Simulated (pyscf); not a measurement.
Optimised with ωB97X-D3(BJ)/def2-SVP in PySCF.

### Question
Estimate by transition-state theory the rate constant of O=Nb(OH)(OH)–OH (SMILES [O]=[Nb]([OH])([OH])[OH]) + H₂ (SMILES [H][H]) → O=NbH(OH)–OH (SMILES [O]=[NbH]([OH])[OH]) + H₂O (SMILES O) (singlet surface; Nb–O, H–H broken, H–Nb, H–O formed) at 1200 K, with ωB97M-D3(BJ)/def2-TZVP energies (ideal gas, 1 atm, RRHO with modes under 100 cm⁻¹ raised to 100, one conformer, R ln 2 for chiral ones without a mode under 150 cm⁻¹; no tunnelling).

### Answer
The electronic barrier is 33.2 kcal/mol and the thermal terms add +34.9, so ΔG‡ = 68.1 kcal/mol. With k_BT/h = 2.50e+13 s⁻¹ and RT = 2.385 kcal/mol, and a volume of 1.64e-19 cm³ per molecule at 1 atm, k = 1.6e-18 cm³ molecule⁻¹ s⁻¹. Wigner's tunnelling factor for 1169i cm⁻¹ would be 1.08. A shift of 1 kcal/mol in the barrier changes k by a factor 1.5. On the product side the descent ends in an adduct with a Nb–O contact, 12.8 kcal/mol under the separated species and 15.2 kcal/mol under the saddle at ωB97X-D3(BJ)/def2-TZVP. What is counted as broken (Nb–O) persists as a longer contact in the product adduct; parting that adduct is a step of its own. At the saddle there is also a short H–Nb contact that neither side keeps. One saddle was located; it need not be the lowest between these sides. Elements past Kr carry the def2 core potentials, without spin-orbit coupling.
